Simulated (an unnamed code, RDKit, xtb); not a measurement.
# [C4H8]+: from the formula to a structure, part 2 of 2

Task: start from the formula [C4H8]+ (charge +1, odd number of electrons), draw up candidate structures, narrow them down in stages, and characterise the one that lies lowest at 298.15 K.

xtb, the unnamed code and PySCF; isolated molecules. The steps go on from the part before.

## 11. c207a at CCSD(T)/def2-SVP

File input.yaml:

```yaml
basis:
  gaussian: {orbitals: def2-SVP}
crystal:
  periodic: [false, false, false]
  atoms:
    - {symbol: C, position_ang: [0.182028, 0.662173, 1.040254]}
    - {symbol: C, position_ang: [0.626229, -0.715218, 1.242847]}
    - {symbol: C, position_ang: [1.044444, -1.635636, 0.242440]}
    - {symbol: C, position_ang: [1.120113, -1.395640, -1.197092]}
    - {symbol: H, position_ang: [-0.822789, 0.781962, 1.486548]}
    - {symbol: H, position_ang: [0.174632, 1.008648, 0.007425]}
    - {symbol: H, position_ang: [0.806070, 1.332875, 1.659884]}
    - {symbol: H, position_ang: [0.641052, -1.082720, 2.269153]}
    - {symbol: H, position_ang: [1.338998, -2.624806, 0.593656]}
    - {symbol: H, position_ang: [0.821557, -0.400932, -1.526115]}
    - {symbol: H, position_ang: [2.147913, -1.615227, -1.541499]}
    - {symbol: H, position_ang: [0.518472, -2.163196, -1.718701]}
total_charge: 1
magnetization: {spin_polarized: true, initial_magnetization: 1}
correlation: {method: ccsd_t, frozen_orbitals: {H: 0, C: 1}}
scf: {omitted_lower_state_checks: [cluster_reference]}
```

The run is started by

```
$ dft run input.yaml --threads 2 --pin off --max-ram 4350MiB --events-out events.jsonl --progress --plain --runs-dir runs
```

What it wrote, cut to the lines that bear on the results:

```text
Warning: RAYON_NUM_THREADS=2 ignored (pool sized by the plan → 2); use --threads N
Functional definition: HF
  name "HF"
[...]
1001 factors; integrals over basis functions are off by at most 1.4e-3 eV
[...]
mean field -4237.17505015 eV, -155.7133110328 hartree, gradient 2.8e-6 eV, S^2 0.755330; 0 other end points of the search recorded, 0 dependent functions left out
4 core orbitals not correlated: weight in the atoms' cores, before any rotation towards them, 1.000 or more for the frozen orbitals, at most 0.000 for the correlated occupied ones
reference -4237.17505015 eV, -155.7133110328 hartree; 12, 11 occupied and 80, 81 virtual orbitals, 1001 factors
second order -13.99161830 eV of doubles, -0.00000000 eV of singles
cycle   1  -15.09538926 eV  change    -1.1e0 eV  update   8.5e-2
[...]
cycle  10  -15.58791851 eV  change    3.5e-6 eV  update   1.2e-5
perturbative correction -0.46814342 eV, -0.0172039533 hartree
Total energy: -4253.23111208 eV, -156.3033604253 hartree
Checks for a lower state left out: cluster_reference
```

Wall time 53 s (2 threads of AMD EPYC (Zen 3), shared host); peak memory 0.81 GiB.

## 12. Putting it together

Energies in kcal/mol from c207b; G adds the thermal terms to the CCSD(T)/def2-SVP + MP2/def2-TZVPP - MP2/def2-SVP energy. The columns left of the relaxed level are at the tight-binding geometries.

```csv
label,SMILES,spin,GFN2-xTB,HF/STO-3G,r2SCAN-D4/def2-SVP,B3LYP/6-31G*,HF/def2-SVP,MP2/def2-SVP,CCSD(T)/def2-SVP + MP2/def2-TZVPP - MP2/def2-SVP,G,share at equilibrium,T1
c207b,C[CH][CH+]C,doublet,0.0,0.0,0.0,0.0,0.0,0.0,0.0,0.0,49.2 %,0.016
c315a,[CH2+][C](C)C,doublet,6.5,-1.7,3.1,2.8,-0.4,0.8,0.9,0.1,39.7 %,0.015
c207a,C[CH][CH+]C,doublet,2.0,1.4,1.2,1.3,1.2,1.1,1.0,0.9,11.1 %,0.016
```

Lowest found: c207b, `C[CH][CH+]C`, a doublet of point group C2h. Bond lengths: C1–C2 1.461 Å, C2–C3 1.418 Å, C3–C4 1.461 Å, C1–H5 1.106 Å, C1–H6 1.091 Å, C1–H7 1.106 Å, C2–H8 1.091 Å, C3–H9 1.091 Å, C4–H10 1.106 Å, C4–H11 1.106 Å, C4–H12 1.091 Å. Some angles: C1–C2–C3 124.6°, C2–C3–C4 124.6°, C1–C2–H8 118.1°, C3–C2–H8 117.4°, C2–C1–H5 109.3°, C2–C1–H6 114.6°, C2–C1–H7 109.3°, C2–C3–H9 117.4°, C4–C3–H9 118.1°, C3–C4–H10 109.3°.

```xyz
12

C    -1.1308   -0.8195    0.8031
C    -1.0213   -0.6114   -0.6388
C    -0.1356    0.3092   -1.2537
C    -0.0259    0.5172   -2.6956
H    -0.9642   -1.8891    1.0313
H    -0.4634   -0.1985    1.4030
H    -2.1804   -0.6640    1.1160
H    -1.6635   -1.2030   -1.2931
H     0.5066    0.9007   -0.5994
H     1.0234    0.3592   -3.0084
H    -0.1901    1.5870   -2.9240
H    -0.6945   -0.1027   -3.2954
```

## 13. Density, orbitals and dipole (PBE0/def2-TZVPD)

File input.yaml:

```yaml
crystal:
  periodic: [false, false, false]
  atoms:
    - {symbol: C, position_ang: [-1.130808, -0.819538, 0.803114]}
    - {symbol: C, position_ang: [-1.021319, -0.611398, -0.638815]}
    - {symbol: C, position_ang: [-0.135555, 0.309222, -1.253654]}
    - {symbol: C, position_ang: [-0.025888, 0.517180, -2.695595]}
    - {symbol: H, position_ang: [-0.964216, -1.889128, 1.031295]}
    - {symbol: H, position_ang: [-0.463367, -0.198513, 1.402956]}
    - {symbol: H, position_ang: [-2.180432, -0.664017, 1.115973]}
    - {symbol: H, position_ang: [-1.663466, -1.202954, -1.293075]}
    - {symbol: H, position_ang: [0.506647, 0.900722, -0.599398]}
    - {symbol: H, position_ang: [1.023449, 0.359246, -3.008385]}
    - {symbol: H, position_ang: [-0.190075, 1.587044, -2.923993]}
    - {symbol: H, position_ang: [-0.694474, -0.102691, -3.295356]}
basis:
  gaussian: {orbitals: def2-TZVPD}
total_charge: 1
magnetization: {spin_polarized: true, initial_magnetization: 1}
hamiltonian: {xc: {name: PBE0}}
output: {forces: true, orbitals: {seedname: orbitals}}
```

The run is started by

```
$ dft run input.yaml --threads 2 --pin off --max-ram 4350MiB --events-out events.jsonl --progress --plain --runs-dir runs
```

What it wrote, cut to the lines that bear on the results:

```text
Warning: RAYON_NUM_THREADS=2 ignored (pool sized by the plan → 2); use --threads N
Functional definition: PBE0
  name "PBE0"
[...]
1104 factors; their error is unknown
[...]
mean field -4265.56659081 eV, -156.7566809074 hartree, gradient 5.7e-5 eV, S^2 0.752919; 0 other end points of the search recorded, 0 dependent functions left out
[...]
reference -4265.56662169 eV, -156.7566820421 hartree; 16, 15 occupied and 204, 205 virtual orbitals, 1104 factors
Total energy: -4265.56662169 eV, -156.7566820421 hartree
Atom 0 at    -1.130808    -0.819538     0.803114 Å, force     0.072504     0.090132    -0.261936 eV/Å
Atom 1 at    -1.021319    -0.611398    -0.638815 Å, force     0.151879     0.135792     0.215298 eV/Å
Atom 2 at    -0.135555     0.309222    -1.253654 Å, force    -0.151663    -0.136034    -0.215299 eV/Å
Atom 3 at    -0.025888     0.517180    -2.695595 Å, force    -0.072776    -0.089850     0.261939 eV/Å
Atom 4 at    -0.964216    -1.889128     1.031295 Å, force    -0.037394     0.098021    -0.060498 eV/Å
Atom 5 at    -0.463367    -0.198513     1.402956 Å, force    -0.057743    -0.051395    -0.086976 eV/Å
Atom 6 at    -2.180432    -0.664017     1.115973 Å, force     0.093269    -0.033539    -0.069628 eV/Å
Atom 7 at    -1.663466    -1.202954    -1.293075 Å, force     0.038491     0.036154     0.028763 eV/Å
Atom 8 at     0.506647     0.900722    -0.599398 Å, force    -0.038453    -0.036181    -0.028764 eV/Å
Atom 9 at     1.023449     0.359246    -3.008385 Å, force    -0.093197     0.033838     0.069633 eV/Å
Atom 10 at    -0.190075     1.587044    -2.923993 Å, force     0.037097    -0.098107     0.060505 eV/Å
Atom 11 at    -0.694474    -0.102691    -3.295356 Å, force     0.057984     0.051169     0.086962 eV/Å
Dipole moment:     0.000175    -0.000178    -0.000012 e Å
```

It took 18 s on 2 threads of AMD EPYC (Zen 3), shared host; peak memory 0.54 GiB.

## 14. Frequencies after a tight-binding relaxation (GFN2-xTB)

File start.xyz:

```xyz
12
c207b
C     -1.130808    -0.819538     0.803114
C     -1.021319    -0.611398    -0.638815
C     -0.135555     0.309222    -1.253654
C     -0.025888     0.517180    -2.695595
H     -0.964216    -1.889128     1.031295
H     -0.463367    -0.198513     1.402956
H     -2.180432    -0.664017     1.115973
H     -1.663466    -1.202954    -1.293075
H      0.506647     0.900722    -0.599398
H      1.023449     0.359246    -3.008385
H     -0.190075     1.587044    -2.923993
H     -0.694474    -0.102691    -3.295356
```

The run is started by

```
$ xtb start.xyz --gfn 2 --ohess tight --chrg 1 --uhf 1
```

What it wrote, cut to the lines that bear on the results:

```text
* xtb version 6.7.1
[...]
          :  # basis functions                  24          :
[...]
          :  # electrons                        23          :
[...]
          :  Hamiltonian                  GFN2-xTB          :
[...]
          :  net charge                          1          :
          :  unpaired electrons                  1          :
[...]
   *** convergence criteria satisfied after 9 iterations ***
[...]
   *** GEOMETRY OPTIMIZATION CONVERGED AFTER 5 ITERATIONS ***
[...]
   *** convergence criteria satisfied after 3 iterations ***
[...]
         ::                     SUMMARY                     ::
         :::::::::::::::::::::::::::::::::::::::::::::::::::::
         :: total energy             -12.116894582372 Eh    ::
         :: gradient norm              0.000055249414 Eh/a0 ::
         :: HOMO-LUMO gap              4.290274112126 eV    ::
         ::.................................................::
         :: SCC energy               -12.331060367103 Eh    ::
         :: -> isotropic ES            0.095868284603 Eh    ::
         :: -> anisotropic ES         -0.017724992881 Eh    ::
         :: -> anisotropic XC          0.013362554877 Eh    ::
         :: -> dispersion             -0.003972301725 Eh    ::
         :: repulsion energy           0.214165784731 Eh    ::
         :: add. restraining           0.000000000000 Eh    ::
         :: total charge               1.000000000000 e     ::
         :::::::::::::::::::::::::::::::::::::::::::::::::::::
[...]
        12        1.0000           -0.6024025             -16.3922 (HOMO)
        13                         -0.4447378             -12.1019 (LUMO)
[...]
molecular dipole:
                 x           y           z       tot (Debye)
 q only:       -1.092      -0.286      -1.788
   full:       -1.092      -0.286      -1.788       5.375
molecular quadrupole (traceless):
[...]
          | TOTAL ENERGY              -12.116894582372 Eh   |
          | TOTAL ENTHALPY            -12.008626277308 Eh   |
          | TOTAL FREE ENERGY         -12.042913285086 Eh   |
          | GRADIENT NORM               0.000055239373 Eh/α |
[...]
```

## 15. One electron fewer at the same geometry (PBE0/def2-TZVPD)

Edit input.yaml of step 13 so:

```diff
@@ -16,6 +16,6 @@
 basis:
-  gaussian: {orbitals: def2-TZVPD}
-total_charge: 1
-magnetization: {spin_polarized: true, initial_magnetization: 1}
-hamiltonian: {xc: {name: PBE0}}
-output: {forces: true, orbitals: {seedname: orbitals}}
+  gaussian:
+    orbitals: def2-TZVPD
+total_charge: 2
+hamiltonian:
+  xc: pbe0
```

The run is started by

```
$ dft run input.yaml --threads 2 --pin off --max-ram 4350MiB --events-out events.jsonl --progress --plain --runs-dir runs
```

What it wrote:

```text
Warning: RAYON_NUM_THREADS=2 ignored (pool sized by the plan → 2); use --threads N
[... 2 set-up lines as earlier in the session ...]
  parameter a = 0.25
  parameter kappa = 0.804
  parameter beta = 0.06672455060314922
  exchange = (1 - a)*pbe_x(kappa = kappa, mu = beta*pi^2/3) + a*exact_x
  correlation = pbe_c(beta = beta)
1104 factors; their error is unknown
mean field evaluation 1: about -4235.8360 eV, gradient 7.7e1 eV
mean field evaluation 2: about -4238.4547 eV, gradient 6.6e1 eV
mean field evaluation 4: about -4249.3137 eV, gradient 6.9e0 eV
mean field evaluation 8: about -4249.4321 eV, gradient 3.9e-2 eV
mean field evaluation 16: about -4249.3947 eV, gradient 9.2e-5 eV
mean field -4249.39473006 eV, -156.1623759866 hartree, gradient 5.9e-6 eV, S^2 0.000000; 0 other end points of the search recorded, 0 dependent functions left out
reference -4249.39476093 eV, -156.1623771211 hartree; 15, 15 occupied and 205, 205 virtual orbitals, 1104 factors
Total energy: -4249.39476093 eV, -156.1623771211 hartree
```

It took 13 s on 2 threads of AMD EPYC (Zen 3), shared host; peak memory 0.48 GiB.

Difference from the parent: 16.17 eV. Only this spin of the product was run; a higher spin can lie lower.

## 16. One electron more at the same geometry (PBE0/def2-TZVPD)

Edit input.yaml of step 15 so:

```diff
@@ -16,6 +16,4 @@
 basis:
-  gaussian:
-    orbitals: def2-TZVPD
-total_charge: 2
-hamiltonian:
-  xc: pbe0
+  gaussian: {orbitals: def2-TZVPD}
+hamiltonian: {xc: {name: PBE0}}
+scf: {lower_state_search: off}
```

The run is started by

```
$ dft run input.yaml --threads 2 --pin off --max-ram 4350MiB --events-out events.jsonl --progress --plain --runs-dir runs
```

What it wrote, cut to the lines that bear on the results:

```text
Warning: RAYON_NUM_THREADS=2 ignored (pool sized by the plan → 2); use --threads N
[... 2 set-up lines as earlier in the session ...]
[...]
1104 factors; their error is unknown
[...]
mean field -4274.08859909 eV, -157.0698589353 hartree, gradient 1.8e-6 eV, S^2 0.000000; 0 other end points of the search recorded, 0 dependent functions left out
reference -4274.08863665 eV, -157.0698603155 hartree; 16, 16 occupied and 204, 204 virtual orbitals, 1104 factors
Total energy: -4274.08863665 eV, -157.0698603155 hartree
Checks for a lower state left out: stability, starts, cluster_reference, orbital_swaps, neighbouring_geometries, increment
```

Run time: 9.7 s. Hardware: 2 threads of AMD EPYC (Zen 3), shared host; peak memory 0.48 GiB.

Parent less the species with the added electron: 8.52 eV.

## 17. The quartet at the same geometry (PBE0/def2-TZVPD)

Edit input.yaml of step 16 so:

```diff
@@ -16,4 +16,9 @@
 basis:
-  gaussian: {orbitals: def2-TZVPD}
-hamiltonian: {xc: {name: PBE0}}
-scf: {lower_state_search: off}
+  gaussian:
+    orbitals: def2-TZVPD
+total_charge: 1
+magnetization:
+  spin_polarized: true
+  initial_magnetization: 3
+hamiltonian:
+  xc: pbe0
```

The run is started by

```
$ dft run input.yaml --threads 2 --pin off --max-ram 4350MiB --events-out events.jsonl --progress --plain --runs-dir runs
```

What it wrote, cut to the lines that bear on the results:

```text
Warning: RAYON_NUM_THREADS=2 ignored (pool sized by the plan → 2); use --threads N
[... 7 set-up lines as earlier in the session ...]
1104 factors; their error is unknown
mean field evaluation 1: about -4245.8945 eV, gradient 5.2e1 eV
mean field evaluation 2: about -4239.9621 eV, gradient 6.0e1 eV
mean field evaluation 4: about -4258.7100 eV, gradient 6.6e0 eV
mean field evaluation 8: about -4258.9204 eV, gradient 1.3e-1 eV
mean field evaluation 16: about -4258.9028 eV, gradient 1.2e-2 eV
mean field evaluation 32: about -4258.6620 eV, gradient 4.0e0 eV
mean field -4258.90276372 eV, -156.5117897786 hartree, gradient 8.7e-6 eV, S^2 3.759905; 6 other end points of the search recorded, 0 dependent functions left out
reference -4258.90279539 eV, -156.5117909426 hartree; 17, 14 occupied and 203, 206 virtual orbitals, 1104 factors
Total energy: -4258.90279539 eV, -156.5117909426 hartree
```

It took 93 s on 2 threads of AMD EPYC (Zen 3), shared host; peak memory 0.72 GiB.

It lies 6.66 eV above the doublet.

## 18. What came out

This closing draws on all 2 parts.

| quantity | value |
| --- | --- |
| lowest structure found | C[CH][CH+]C, doublet, C2h |
| next finalist | [CH2+][C](C)C, doublet, 0.1 kcal/mol higher in G |
| share at equilibrium, among the finalists | 49.2 % |
| funnel | 11 starts, 8 minima at GFN2-xTB, 4 screening runs, 4 relaxed, 3 ranked |
| harmonic wavenumbers, lowest and highest (B3LYP/6-31G*) | 124 and 3191 cm⁻¹ |
| rotational constants, same geometry | 1.126, 0.1237, 0.1161 cm⁻¹ |
| HOMO energy (highest over α and β) (PBE0/def2-TZVPD) | -14.01 eV |
| LUMO energy (lowest over α and β) (PBE0/def2-TZVPD) | -10.61 eV |
| vertical ionisation energy (to the singlet ion of charge +2) | 16.17 eV |
| vertical recombination energy (electron added) | 8.52 eV |
| vertical quartet less doublet | +6.66 eV |

What this shows: The lowest structure found is `C[CH][CH+]C`. Its margin of 0.1 kcal/mol is inside the likely error of CCSD(T)/def2-SVP + MP2/def2-TZVPP - MP2/def2-SVP with harmonic terms (about 1.5 kcal/mol), so the order of the first two is not settled. GFN2-xTB, r2SCAN-D4/def2-SVP, B3LYP/6-31G* and MP2/def2-SVP already put its bonding pattern lowest among the structures in one piece; HF/STO-3G and HF/def2-SVP favour the doublet [CH2+][C](C)C. One minimum inside the window was never screened. Lowest found is not proven lowest: the search is finite, and each finalist counts with one conformer. Patterns outside the rules of the enumeration were met only by chance.
